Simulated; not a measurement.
`C=C=C(C)C` → `C=C=CC` + `[CH2]` (triplet) at 600 K and 1 bar (formal loss of a carbene).

Computed with an electronic-structure code on PBE0-D4/def2-TZVP structures; ΔE is electronic, products minus reactants. CCSD(T)/CBS adds triple-zeta CCSD(T) − MP2 to the extrapolated MP2 energy (def2 sets, frozen cores). This one scheme is used for every species. Triplets are unrestricted, without spin–orbit coupling.

```tsv
species	CCSD(T)/CBS energy (Eh)	H − E (kJ/mol)	S (J/(mol·K))
`C=C=C(C)C`	-195.02273	355.3	408.5
`C=C=CC`	-155.75749	268.1	361.1
`[CH2]` (triplet)	-39.09499	66.5	220.8
```

H − E and S are ideal-gas, rigid-rotor, harmonic terms from PBE0-D4/def2-TZVP, with the whole ground term of open shells counted as degenerate. 1 Eh = 2625.50 kJ/mol, R = 8.31446 J/(mol·K).

Question: By hand: ΔE, ΔH, ΔS and ΔG.

Answer: ΔE = (-155.75749) + (-39.09499) − (-195.02273) = 0.17025 Eh = 447.0 kJ/mol. Δ(H − E) = 268.1 + 66.5 − 355.3 = -20.7, so ΔH = 426.3 kJ/mol. ΔS = 361.1 + 220.8 − 408.5 = 173.4 J/(mol·K). ΔG = 426.3 − 600 × (173.4)/1000 = 322.3 kJ/mol.

Question: By hand: the equilibrium constant, and the temperature at which ΔG would vanish if ΔH and ΔS stayed fixed.

Answer: log₁₀ K = −ΔG/(RT ln 10) = -28.1. ΔG = 0 at ΔH/ΔS = 2458 K.

The number of gas molecules changes by +1, which sets the sign of ΔS. A doubt of 5 kJ/mol in ΔE shifts log₁₀ K by 0.4 here. A triplet takes part, so the spin changes. These are equilibria of isolated gas molecules and say nothing of rates. Largest T1 diagnostic: 0.011 (customary marks: 0.02 for closed shells, 0.045 for open ones).

Wall times of runs on species here (3 to 13 atoms): PBE0-D4/def2-TZVP relaxation (3 runs), 2.4 to 21 s each; PBE0-D4/def2-TZVP vibrational analysis (3 runs), 1.9 s to 2.8 min each. They ran on 2 to 4 threads of various AMD EPYC, Arm Neoverse and Intel Xeon processors. The hosts were shared, so the times are rough. The program was a development build.
